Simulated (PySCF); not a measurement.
**C5H12S (ethyl propyl sulfide): levels of theory compared**

Wanted: a comparison of 6 runs (BLYP/6-31G*, PBE/6-31G*, SVWN5/6-31G*, TPSS/6-31G*, revPBE/6-31G*, CCSD(T)/6-31G*) of C5H12S (ethyl propyl sulfide). Input form: a Python script.

The results are computed with PySCF 2.14.0.

**1. Starting point**

C5H12S: 18 atoms, total charge 0, spin state singlet. As SMILES, `CCCSCC`. The shape is that of a GFN2-xTB optimisation. This is one conformer, not always the lowest.

Some bond lengths: C1–C2 1.524 Å, C2–C3 1.521 Å, C3–S4 1.824 Å, S4–C5 1.827 Å, C5–C6 1.517 Å, C1–H7 1.088 Å, C1–H8 1.088 Å, C1–H9 1.087 Å, C2–H10 1.092 Å, C2–H11 1.093 Å, C3–H12 1.090 Å, C3–H13 1.090 Å, C5–H14 1.089 Å, C5–H15 1.089 Å, C6–H16 1.088 Å, C6–H17 1.088 Å. Some angles: C1–C2–C3 111.2°, C2–C3–S4 112.7°, C3–S4–C5 101.3°, S4–C5–C6 112.6°, C1–C2–H10 109.9°, C1–C2–H11 109.3°, C3–C2–H10 108.9°, C3–C2–H11 109.8°, C2–C1–H7 110.5°, C2–C1–H8 110.6°.

**2. The energy at BLYP/6-31G(d) (spherical functions) (run 1)**

job.py

```python
from pyscf import gto, dft

molecule = gto.Mole()
molecule.atom = [
    ('C', (-1.621480, 2.222970, 0.372960)),
    ('C', (-0.690530, 1.149290, 0.923730)),
    ('C', (0.492020, 0.919540, -0.004120)),
    ('S', (1.670280, -0.311180, 0.648360)),
    ('C', (0.828650, -1.874620, 0.217350)),
    ('C', (1.001940, -2.246710, -1.242750)),
    ('H', (-1.091550, 3.166860, 0.264620)),
    ('H', (-2.007480, 1.932440, -0.602280)),
    ('H', (-2.462910, 2.375260, 1.044500)),
    ('H', (-0.317170, 1.449250, 1.904740)),
    ('H', (-1.247390, 0.217950, 1.050900)),
    ('H', (0.169150, 0.587130, -0.990500)),
    ('H', (1.074960, 1.833450, -0.115230)),
    ('H', (-0.221860, -1.772470, 0.486150)),
    ('H', (1.287300, -2.621550, 0.863470)),
    ('H', (0.555970, -1.497400, -1.893480)),
    ('H', (0.521460, -3.202730, -1.442450)),
    ('H', (2.058630, -2.327490, -1.485970)),
]
molecule.verbose = 4
molecule.basis = '6-31g*'
molecule.max_memory = 1860
molecule.build()

myscf = dft.RKS(molecule)
myscf.xc = 'blyp'
myscf.conv_tol = 1e-10
myscf.grids.level = 5
myscf.kernel()
if not myscf.converged:
    myscf = myscf.newton().run(myscf.mo_coeff, myscf.mo_occ)

e_tot = myscf.e_tot
print(f'total energy: {e_tot:.8f} hartree')
```

The run is started by

```sh
OMP_NUM_THREADS=1 python job.py
```

Output:

```text
PySCF version 2.14.0

[... 90 lines left out ...]
converged SCF energy = -595.776606568033
total energy: -595.77660657 hartree
```

Run time: 90 s. Hardware: 1 thread of Intel Xeon at 2.50GHz (Skylake/Cascade Lake), shared host; peak memory 0.63 GiB.

**3. The energy at PBE/6-31G(d) (spherical functions) (run 2)**

job.py

```python
from pyscf import gto, dft

mol = gto.M(
    atom='''
C       -1.621480       2.222970       0.372960
C       -0.690530       1.149290       0.923730
C        0.492020       0.919540      -0.004120
S        1.670280      -0.311180       0.648360
C        0.828650      -1.874620       0.217350
C        1.001940      -2.246710      -1.242750
H       -1.091550       3.166860       0.264620
H       -2.007480       1.932440      -0.602280
H       -2.462910       2.375260       1.044500
H       -0.317170       1.449250       1.904740
H       -1.247390       0.217950       1.050900
H        0.169150       0.587130      -0.990500
H        1.074960       1.833450      -0.115230
H       -0.221860      -1.772470       0.486150
H        1.287300      -2.621550       0.863470
H        0.555970      -1.497400      -1.893480
H        0.521460      -3.202730      -1.442450
H        2.058630      -2.327490      -1.485970
''',
    basis='6-31g*',
    max_memory=1860,
    charge=0,
    verbose=4,
)

mf = dft.RKS(mol)
mf.xc = 'pbe'
mf.conv_tol = 1e-10
mf.grids.level = 5
mf.kernel()
if not mf.converged:
    mf = mf.newton().run(mf.mo_coeff, mf.mo_occ)

e_final = mf.e_tot
print('E(%s) = %.9f' % ('PBE', e_final))
```

The run is started by

```sh
OMP_NUM_THREADS=1 python job.py
```

Output:

```text
PySCF version 2.14.0

[... 91 lines left out ...]
converged SCF energy = -595.460623872571
E(PBE) = -595.460623873
```

Run time: 81 s. Hardware: 1 thread of Intel Xeon at 2.50GHz (Skylake/Cascade Lake), shared host; peak memory 0.63 GiB.

Runs 3 to 5 aren't shown in full; the table further down has their settings and results.

**4. The energy at CCSD(T)/6-31G(d) (spherical functions) (run 6)**

input.py

```python
from pyscf import gto, scf, cc

mol = gto.M(
    atom='''
C   -1.621480   2.222970   0.372960
C   -0.690530   1.149290   0.923730
C    0.492020   0.919540  -0.004120
S    1.670280  -0.311180   0.648360
C    0.828650  -1.874620   0.217350
C    1.001940  -2.246710  -1.242750
H   -1.091550   3.166860   0.264620
H   -2.007480   1.932440  -0.602280
H   -2.462910   2.375260   1.044500
H   -0.317170   1.449250   1.904740
H   -1.247390   0.217950   1.050900
H    0.169150   0.587130  -0.990500
H    1.074960   1.833450  -0.115230
H   -0.221860  -1.772470   0.486150
H    1.287300  -2.621550   0.863470
H    0.555970  -1.497400  -1.893480
H    0.521460  -3.202730  -1.442450
H    2.058630  -2.327490  -1.485970
''',
    verbose=3,
    charge=0,
    spin=0,
    max_memory=1860,
    basis='6-31g*',
)

calc0 = scf.RHF(mol)
calc0.conv_tol = 1e-10
calc0.kernel()
if not calc0.converged:
    calc0 = calc0.newton().run(calc0.mo_coeff, calc0.mo_occ)

mycc = cc.CCSD(calc0, frozen=10)
mycc.kernel()
e_t = mycc.ccsd_t()
e_final = mycc.e_tot + e_t
print('Final energy', e_final)
```

The run is started by

```sh
OMP_NUM_THREADS=1 python input.py
```

Output:

```text
converged SCF energy = -593.835172698601
E(CCSD) = -594.6890294169619  E_corr = -0.8538567183604348
CCSD(T) correction = -0.0250982406294872
Final energy -594.7141276575915
```

It took 3 min on 1 thread of Intel Xeon at 2.50GHz (Skylake/Cascade Lake), shared host; peak memory 1 GiB.

**5. The series**

```tsv
run	level	integration grid	frozen core orbitals	energy (Eh)	dipole moment (D) of the reference	HOMO energy (eV)	LUMO energy (eV)	wall time
1	BLYP/6-31G* (spherical functions)	5	–	-595.776607	1.74	-4.57	0.76	90 s
2	PBE/6-31G* (spherical functions)	5	–	-595.460624	1.80	-4.76	0.60	81 s
3	SVWN5/6-31G* (spherical functions)	5	–	-592.653770	1.82	-4.84	0.42	49 s
4	TPSS/6-31G* (spherical functions)	5	–	-595.987736	1.82	-4.88	0.79	2.6 min
5	revPBE/6-31G* (spherical functions)	5	–	-595.784636	1.80	-4.72	0.69	96 s
6	CCSD(T)/6-31G* (spherical functions)	–	10	-594.714128	1.88	-8.93	5.39	3 min
```

**6. Outcome**

| quantity | value |
| --- | --- |
| run 6: total energy | -594.71413 Eh |
| run 6: dipole moment (Hartree–Fock density) | 1.88 D |
| run 6: HOMO energy (Hartree–Fock orbitals) | -8.93 eV |
| run 6: LUMO energy (Hartree–Fock orbitals) | 5.39 eV |
| run 6: HOMO–LUMO gap (Hartree–Fock orbitals) | 14.33 eV |
| run 6: correlation energy (10 core orbitals frozen) | -879.0 mEh |
| run 6: (T) correction | -25.10 mEh |
| run 6: T1 diagnostic | 0.008 |

**Reading.** Over runs 1, 2, 3, 4, 5 the dipole moment (its size) runs from 1.74 D (BLYP/6-31G*) to 1.82 D (TPSS/6-31G*). Over runs 1, 2, 3, 4, 5 the HOMO–LUMO gap runs from 5.26 eV (SVWN5/6-31G*) to 5.67 eV (TPSS/6-31G*). Totals of different functionals can't be ranked against each other. All runs together took 11 min, the longest 3 min.
